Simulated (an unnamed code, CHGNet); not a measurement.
## How the lattice constant a of bcc Hf (high-temperature phase) moves with the method

No measured value is used here.

```
level (code)           value (Å)
---------------------  ---------
CHGNet-r²SCAN              3.520
LDA (unnamed code)               3.446
PBE (unnamed code)               3.549
PBE-D3(BJ) (unnamed code)        3.508
PBE-D4 (unnamed code)            3.531
rVV10 (unnamed code)             3.555
r²SCAN (unnamed code)            3.543
r²SCAN-D4 (unnamed code)         3.537
r²SCAN+rVV10 (unnamed code)      3.527
```

Density-functional levels without +SOC have no spin–orbit coupling. CHGNet-r²SCAN, LDA, PBE, PBE-D3(BJ), PBE-D4, rVV10, r²SCAN, r²SCAN-D4, r²SCAN+rVV10: the relaxation could not lower the start's symmetry, so the cell can be a saddle point above a distorted one. LDA, PBE, PBE-D3(BJ), PBE-D4, rVV10, r²SCAN, r²SCAN-D4, r²SCAN+rVV10: symmetry holds this phase in the static calculation, where it need not be a minimum. The unnamed code's density-functional and Hartree–Fock values are scalar-relativistic unless marked +SOC, with PAW data made under PBE.

Machine-learned potentials (CHGNet-r²SCAN) are trained on DFT data: a solid inside that data is no test of them.

The unnamed code is a program for electronic structure.
